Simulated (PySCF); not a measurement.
C$_{2}$H$_{2}$, charge +1, doublet, at a GFN2-xTB geometry (a state made from the parent by changing its charge; the spin is typed, not shown lowest). Base run: PBE/6-31G in PySCF.

Geometry (Å):
```xyz
4

C     -0.0055     0.0321     0.6123
C     -0.0171     0.0449    -0.6113
H      0.0521    -0.2136    -1.6662
H      0.0836    -0.2485     1.6601
```
Charge +1, spin multiplicity 2.
Orbitals are unrestricted.
All else is at PySCF's defaults.
Base energy -76.78650 Eh.

Each row names what was changed in the base input (with any setting that the change needs).

| change | ΔE vs base (kcal/mol) | <S^2> | SCF cycles | outcome |
|---|---|---|---|---|
| base | 0.000 | 0.752 | 8 | converged |
| charge = 0; multiplicity = 1 | -258.0 | 0.000 | 6 | converged |
| charge = 1; multiplicity = 4 | 122.9 | 3.757 | 8 | converged |
| reference = restricted open-shell | - | - | 50 | not converged |
| charge = 1; multiplicity = 6; reference = restricted open-shell | 355.4 | 8.750 | 9 | converged |
| charge = 3; multiplicity = 2; reference = restricted open-shell | 1253.0 | 0.750 | 7 | converged |
| charge = 1; multiplicity = 6 | 354.5 | 8.755 | 9 | converged |
| charge = 2; multiplicity = 1 | - | - | 50 | not converged |
| charge = 2; multiplicity = 3; reference = restricted open-shell | 483.8 | 2.000 | 7 | converged |
| charge = 3; multiplicity = 2 | 1252.7 | 0.752 | 10 | converged |
| charge = 1; multiplicity = 4; reference = restricted open-shell | 124.2 | 3.750 | 13 | converged |
| charge = 2; multiplicity = 3 | 482.6 | 2.007 | 8 | converged |

Open shells are given as the SCF converged; they aren't shown to be the lowest states, and a large step between rows can be another state.

All states are at the same geometry, so the differences are vertical. Another spin state of an ion may lie lower. Anions depend strongly on diffuse functions, and one that lies above the neutral species isn't bound at this level. A row whose <S^2> is well above S(S+1) is a mixture of spin states.
